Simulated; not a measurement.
# C2H2S2: rigid torsion scan in Python

Aim: a rigid torsion scan, for C2H2S2, run from a script.

All numbers are computed with an electronic-structure code through its Python package. Level of theory: PBE0/cc-pVDZ.

**1. Starting point**

Bond lengths: C1–C2 1.212 Å, C2–S3 1.706 Å, S3–S4 1.974 Å, C1–H5 1.063 Å, S4–H6 1.377 Å. Angles: C1–C2–S3 177.4°, C2–C1–H5 173.3°, C2–S3–S4 99.5°, S3–S4–H6 100.5°.

The script holds or builds the structure itself.

**2. The code**

File c2h2s2_torsion.py:

```python
"""Rigid torsion scan of C2H2S2."""

import dft
from ase import Atoms

atoms = Atoms(["C", "C", "S", "S", "H", "H"], positions=[
    (1.6906, 0.5046, -0.01),
    (0.7404, -0.1792, 0.3046),
    (-0.5489, -1.2, 0.7586),
    (-1.8422, -0.7416, -0.6608),
    (2.4419, 1.1842, -0.3318),
    (-2.4397, 0.368, -0.1068),
])

# start the scan from a relaxed geometry
first = (
    dft.Crystal.molecule_from_ase(atoms).calculation()
    .basis(gaussian="cc-pVDZ")
    .functional("pbe0")
    .relax(force_tolerance=0.02, max_steps=80)
)
atoms.positions = first.run().report["positions_ang"]

start = atoms.get_dihedral(1, 2, 3, 5)
energies = {}
for turn in range(0, 360, 30):
    turned = atoms.copy()
    turned.set_dihedral(1, 2, 3, 5, start + turn, indices=[3, 5])
    calc = dft.Crystal.molecule_from_ase(turned).calculation()
    calc = calc.basis(gaussian="cc-pVDZ")
    calc = calc.functional("pbe0")
    energies[round((start + turn) % 360)] = calc.run().report["free_energy_ev"]
floor = min(energies.values())
print("dihedral C1-S2-S3-H5 (deg)   E - E(min) (kJ/mol)")
for angle, e in sorted(energies.items()):
    print(f"{angle:8d} {96.485332 * (e - floor):14.3f}  " + "#" * int(30 * (e - floor) / max(max(energies.values()) - floor, 1e-9)))
```

**3. The input behind the calls**

The package turns the script's settings into the engine's input (first run):

```yaml
crystal:
  periodic: [false, false, false]
  atoms:
    - { symbol: C, position_ang: [1.6906, 0.5046, -0.01] }
    - { symbol: C, position_ang: [0.7404, -0.1792, 0.3046] }
    - { symbol: S, position_ang: [-0.5489, -1.2, 0.7586] }
    - { symbol: S, position_ang: [-1.8422, -0.7416, -0.6608] }
    - { symbol: H, position_ang: [2.4419, 1.1842, -0.3318] }
    - { symbol: H, position_ang: [-2.4397, 0.368, -0.1068] }
basis:
  gaussian:
    orbitals: cc-pVDZ
hamiltonian:
  xc: pbe0
relax:
  f_tol: 0.02
  max_steps: 80
```

**4. The run**

Launch:

```bash
python c2h2s2_torsion.py
```

Output:

```text
dihedral C1-S2-S3-H5 (deg)   E - E(min) (kJ/mol)
       3         29.698  ##############################
      33         19.114  ###################
      63          4.421  ####
      93          0.349
     123          9.490  #########
     153         23.317  #######################
     183         28.837  #############################
     213         20.540  ####################
     243          6.624  ######
     273          0.000
     303          7.096  #######
     333         22.504  ######################
```

It took 51 s on 1 thread of Arm Neoverse V1, shared host; peak memory 0.24 GiB.

**5. Path of the relaxation of run 0**

Step by step:

| step | E - E(step 1) (eV) | largest force component (eV/Å) |
| --- | --- | --- |
| 1 | 0.0000 | 1.9485 |
| 2 | -0.1519 | 0.3964 |
| 3 | -0.1625 | 0.2386 |
| 4 | -0.1656 | 0.2124 |
| 5 | -0.1689 | 0.1194 |
| 6 | -0.1717 | 0.1198 |
| 7 | -0.1724 | 0.0370 |
| 8 | -0.1726 | 0.0129 |

Step 1 is the start.

Before: Bond lengths: C1–C2 1.212 Å, C2–S3 1.706 Å, S3–S4 1.974 Å, C1–H5 1.063 Å, S4–H6 1.377 Å. Angles: C1–C2–S3 177.4°, C2–C1–H5 173.3°, C2–S3–S4 99.5°, S3–S4–H6 100.5°.

After: Bond lengths: C1–C2 1.216 Å, C2–S3 1.691 Å, S3–S4 2.093 Å, C1–H5 1.073 Å, S4–H6 1.359 Å. Angles: C1–C2–S3 175.1°, C2–C1–H5 179.0°, C2–S3–S4 103.8°, S3–S4–H6 97.0°.

Run 0 is this relaxation; the runs after it count from 1.

**6. Run by run**

From the records of these 12 runs:

```
run  turn (°)  energy from run 1 (eV)  SCF cycles  CPU time (s)
  1         0                  0.0000          18           2.1
  2        30                  0.0735          18           2.1
  3        60                  0.2332          18           2.3
  4        90                  0.3078          18           2.3
  5       120                  0.1981          18           2.3
  6       150                  0.0458          18           2.1
  7       180                  0.0036          18           2.1
  8       210                  0.0984          18           2.2
  9       240                  0.2417          18           2.2
 10       270                  0.2989          18           2.1
 11       300                  0.2129          18           2.2
 12       330                  0.0687          18           2.1
```

**7. Results**

```
              quantity     value
         runs compared        12
       range of energy  0.308 eV
lowest point, turn (°)         0
```

In words: The lowest point lies at a turn of 0°, the highest 0.308 eV (29.7 kJ/mol) above it at 90°. The grid can miss the true lowest and highest points, and the rest of the molecule is held rigid. Run 0: After 7 moves the largest shift is 0.165 Å, of atom 5 (H). The scan is rigid and the energies are electronic, in a modest basis. With rigid groups the curve can differ much from the relaxed path, the start wasn't checked as a minimum of this torsion, and equivalent turns needn't return to the same energy.
